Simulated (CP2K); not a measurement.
# C3H6O2 (ethyl formate): a chain of runs, part 2 of 2

CP2K 2026.2. The steps go on from the part before.

## 3. A short trajectory at PM6-FM (NVE dynamics) (run 2)

molecule.xyz reads:

```xyz
11

C      9.211455     8.950541    11.885773
C      9.415671    10.304964    11.247195
O      9.190419    10.403574     9.827130
C      9.443355     9.301769     9.035134
O      9.827701     8.108210     9.209782
H      9.787473     8.842586    12.830832
H      9.588121     8.145427    11.126944
H      8.136020     8.738403    12.085108
H     10.476684    10.661763    11.458269
H      8.668864    11.064018    11.656226
H      9.170804     9.754144     8.000334
```

job.py reads:

```python
import numpy as np
from ase.io import read
from ase.calculators.cp2k import CP2K
from ase import units
from ase.md.verlet import VelocityVerlet
from ase.md.velocitydistribution import MaxwellBoltzmannDistribution, Stationary, ZeroRotation

atoms = read("molecule.xyz")
atoms.set_cell([18.3, 19.0, 20.8])
atoms.center()
cp2k_input = """
&FORCE_EVAL
 METHOD QS
 &DFT
  &QS
   METHOD PM6-FM
   EPS_DEFAULT 1.0E-10
   &SE
    &COULOMB
     CUTOFF [angstrom] 50
     RC_RANGE [angstrom] 0
    &END COULOMB
    &EXCHANGE
     CUTOFF [angstrom] 50
     RC_RANGE [angstrom] 0
    &END EXCHANGE
   &END SE
  &END QS
  &POISSON
   PERIODIC NONE
   POISSON_SOLVER ANALYTIC
  &END POISSON
  ! SCF settings
  &SCF
   SCF_GUESS ATOMIC
   EPS_SCF 1.0E-06
   MAX_SCF 100
   ADDED_MOS 8
   &DIAGONALIZATION
    ALGORITHM STANDARD
   &END DIAGONALIZATION
   &MIXING
    METHOD DIRECT_P_MIXING
    ALPHA 0.4
   &END MIXING
  &END SCF
  ! extra output
  &PRINT
   &MOMENTS
    PERIODIC F
    REFERENCE COM
    MAX_MOMENT 1
   &END MOMENTS
   &MULLIKEN OFF
   &END MULLIKEN
   &HIRSHFELD OFF
   &END HIRSHFELD
  &END PRINT
 &END DFT
 &SUBSYS
 &END SUBSYS
&END FORCE_EVAL
"""
calc = CP2K(command="cp2k.psmp -s", label="molecule", inp=cp2k_input, basis_set=None, basis_set_file=None, potential_file=None, pseudo_potential=None, xc=None, cutoff=None, max_scf=None, charge=None, uks=False,
            force_eval_method=None, print_level="LOW", poisson_solver=None, stress_tensor=False)
atoms.calc = calc
MaxwellBoltzmannDistribution(atoms, temperature_K=800, rng=np.random.default_rng(3229))
Stationary(atoms)
ZeroRotation(atoms)
dyn = VelocityVerlet(atoms, timestep=0.25 * units.fs, trajectory="md.traj")
def report():
    print(f"{dyn.nsteps:4d} {atoms.get_potential_energy():16.6f} {atoms.get_kinetic_energy():10.6f} {atoms.get_temperature():8.1f}")
dyn.attach(report)
print("step   Epot/eV   Ekin/eV   T/K")
dyn.run(50)
```

Run with:

```bash
$ OMP_NUM_THREADS=1 python job.py
```

Output, cut to the lines that bear on the results:

```text
job.py:67: DeprecationWarning: Use thermalize_momenta
  MaxwellBoltzmannDistribution(atoms, temperature_K=800, rng=np.random.default_rng(3229))
step   Epot/eV   Ekin/eV   T/K
   0      -954.716706   0.770703    542.0
   1      -954.713488   0.767493    539.8
   2      -954.703904   0.757928    533.1
   3      -954.688263   0.742318    522.1
   4      -954.667054   0.721150    507.2
   5      -954.640923   0.695069    488.8
   6      -954.610647   0.664847    467.6
   7      -954.577099   0.631358    444.0
   8      -954.541219   0.595540    418.8
   9      -954.503979   0.558360    392.7
  10      -954.466344   0.520784    366.3
  11      -954.429245   0.483739    340.2
  12      -954.393543   0.448085    315.1
  13      -954.360007   0.414590    291.6
  14      -954.329290   0.383906    270.0
  15      -954.301915   0.356554    250.8
  16      -954.278263   0.332918    234.1
  17      -954.258571   0.313232    220.3
  18      -954.242933   0.297591    209.3
  19      -954.231305   0.285952    201.1
  20      -954.223519   0.278149    195.6
  21      -954.219296   0.273903    192.6
  22      -954.218268   0.272847    191.9
  23      -954.219993   0.274541    193.1
  24      -954.223984   0.278499    195.9
  25      -954.229726   0.284209    199.9
  26      -954.236703   0.291154    204.8
[... 11 lines of this table left out ...]
  38      -954.307560   0.362008    254.6
  39      -954.312891   0.367358    258.4
  40      -954.319345   0.373828    262.9
  41      -954.327185   0.381680    268.4
  42      -954.336596   0.391096    275.1
  43      -954.347662   0.402160    282.8
  44      -954.360359   0.414848    291.8
  45      -954.374555   0.429030    301.7
  46      -954.390015   0.444468    312.6
  47      -954.406414   0.460842    324.1
  48      -954.423361   0.477762    336.0
  49      -954.440422   0.494795    348.0
  50      -954.457142   0.511487    359.7
```

molecule.out, cut to the lines that bear on the results:

```text
CP2K| version string:                                       CP2K version 2026.2
[...]
 GLOBAL| Method name                                                        CP2K
[...]
 GLOBAL| Run type                                                   ENERGY_FORCE
[...]
 *** WARNING in qs_kind_types.F:2264 :: Information provided in the input ***
 *** file regarding BASIS for KIND <C> will be ignored!                   ***
 *** WARNING in qs_kind_types.F:2264 :: Information provided in the input ***
 *** file regarding BASIS for KIND <O> will be ignored!                   ***
 *** WARNING in qs_kind_types.F:2264 :: Information provided in the input ***
 *** file regarding BASIS for KIND <H> will be ignored!                   ***
[...]
                             - Atoms:                                         11
[...]
                             - Spherical basis functions:                     26
[...]
 Number of electrons:                                                         30
[...]
     1 P_Mix/Diag. 0.40E+00    0.0     0.79211407       -27.3004540429 -2.73E+01
[...]
  *** SCF run converged in    17 steps ***
[...]
 ENERGY| Total FORCE_EVAL ( QS ) energy [hartree]            -35.085194905012216
[...]
  *** SCF run converged in     9 steps ***
  Core-core repulsion energy [eV]:                           2379.35645563456546
  Core Hamiltonian energy [eV]:                             -1555.35453767439571
  Two-electron integral energy [eV]:                        -3557.01179370077216
  Electronic energy [eV]:                                   -3333.86043452478225
  Total energy [eV]:                                         -954.50397889021633
  Atomic reference energy [eV]:                               947.03859679898017
  Heat of formation [kcal/mol]:                              -172.15581443822694
[...]
 SE_DIPOLE| Moment [Debye]          0.66097468      -2.83107349      -0.77566554
 SE_DIPOLE| Derivative [a.u.]       0.00000000       0.00000000       0.00000000
 ENERGY| Total FORCE_EVAL ( QS ) energy [hartree]            -35.077377318325674
[...]
     6 DIIS/Diag.  0.82E-04
```

It took 5.7 s on 1 thread of Intel Xeon Platinum 8259CL at 2.50GHz (Skylake/Cascade Lake), shared host; peak memory 0.19 GiB.

Steps, from the record of the run:

```csv
step,potential energy change (eV),largest force (eV/Å),temperature (K)
0,0.0000,0.0108,542
3,0.0284,1.1483,522
6,0.1061,2.2235,468
9,0.2127,3.1685,393
12,0.3232,3.9362,315
15,0.4148,4.4887,251
18,0.4738,4.7980,209
21,0.4974,4.8480,193
24,0.4927,4.6370,196
27,0.4723,4.1808,210
30,0.4489,3.5180,227
33,0.4306,2.7259,239
36,0.4178,2.5871,249
39,0.4038,2.7912,258
42,0.3801,2.7891,275
45,0.3422,2.9381,302
48,0.2933,3.7392,336
50,0.2596,4.1688,360
```

## 4. Results

The summary covers parts 1 to 2.

| quantity | value |
| --- | --- |
| run 1, PM6-FM: total energy at the end | -35.08519 Eh |
| run 1, PM6-FM: dipole moment | 2.51 D |
| run 1, PM6-FM: heat of formation | -177.1 kcal/mol |
| run 2, PM6-FM: potential energy of the last frame | -35.07566 Eh |

In words: The optimisation (run 1, PM6-FM) took 48 steps. 
